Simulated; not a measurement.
in.yaml

```yaml
crystal:
  periodic: [false, false, false]
  atoms:
    - {symbol: B, position_ang: [0.000000, 0.000000, 0.000000]}
    - {symbol: P, position_ang: [0.000000, 0.000000, 5.050000]}
basis:
  gaussian: {orbitals: cc-pVDZ}
total_charge: 1
magnetization: {spin_polarized: false, initial_magnetization: 3}
correlation: {method: bccd_t, electrons: outside_noble_gas}
scf: {lower_state_search: off}
output: {forces: true}
```

```sh
$ dft run in.yaml --threads 1 --pin off --events-out ev --progress --plain --max-ram 2393MiB
```

Q: Roughly how long does this take on 1 thread of Intel Xeon, shared host, and how much host memory?

A: 1.3 s wall and 0.16 GiB.

```
these checks for a lower state are left out or cut short: starts, cluster_reference, orbital_swaps, neighbouring_geometries, increment
325 factors; integrals over basis functions are off by at most 4.3e-4 eV
mean field evaluation 1: about -9930.3785 eV, gradient 7.3e0 eV
mean field evaluation 2: about -9930.3916 eV, gradient 7.3e0 eV
mean field evaluation 4: about -9930.4578 eV, gradient 5.9e0 eV
mean field evaluation 8: about -9930.5436 eV, gradient 1.4e0 eV
mean field evaluation 16: about -9930.6520 eV, gradient 2.9e-1 eV
mean field -9930.65289705 eV, -364.9447627282 hartree, gradient 8.8e-6 eV, S^2 3.750000; 0 other end points of the search recorded, 0 dependent functions left out
6 core orbitals not correlated: weight in the atoms' cores, before any rotation towards them, 1.000 or more for the frozen orbitals, at most 0.000 for the correlated occupied ones
reference -9930.65289705 eV, -364.9447627282 hartree; 5, 2 occupied and 21, 24 virtual orbitals, 325 factors
second order -2.61377957 eV of doubles, -0.00048781 eV of singles
cycle   1  -3.35221361 eV  change   -7.4e-1 eV  update   8.4e-2
cycle   2  -3.77630566 eV  change   -4.2e-1 eV  update   4.0e-2
cycle   3  -3.80280802 eV  change   -2.7e-2 eV  update   8.0e-3
cycle   4  -3.80496061 eV  change   -2.2e-3 eV  update   2.3e-3
cycle   5  -3.80650079 eV  change   -1.5e-3 eV  update   9.6e-4
cycle   6  -3.80597730 eV  change    5.2e-4 eV  update   3.7e-4
cycle   7  -3.80550586 eV  change    4.7e-4 eV  update   2.6e-4
cycle   8  -3.80563615 eV  change   -1.3e-4 eV  update   1.5e-4
cycle   9  -3.80571607 eV  change   -8.0e-5 eV  update   6.4e-5
cycle  10  -3.80561076 eV  change    1.1e-4 eV  update   2.3e-5
cycle  11  -3.80561614 eV  change   -5.4e-6 eV  update   1.1e-5
cycle  12  -3.80560825 eV  change    7.9e-6 eV  update   7.1e-6
cycle  13  -3.80561135 eV  change   -3.1e-6 eV  update   2.3e-6
cycle  14  -3.80561442 eV  change   -3.1e-6 eV  update   1.0e-6
perturbative correction -0.02864422 eV, -0.0010526557 hartree
the calculation of the forces begins
Total energy: -9934.48715569 eV, -365.0856691343 hartree
Atom 0 at     0.000000     0.000000     0.000000 Å, force    -0.000000     0.000000     0.046035 eV/Å
Atom 1 at     0.000000     0.000000     5.050000 Å, force    -0.000000     0.000000    -0.046035 eV/Å
Dipole moment:    -0.000000     0.000000    -3.686272 e Å
Checks for a lower state left out: starts, cluster_reference, orbital_swaps, neighbouring_geometries, increment
```

Forces (eV/Å):
```
B    0.000  0.000  0.046
P    0.000  0.000 -0.046
```
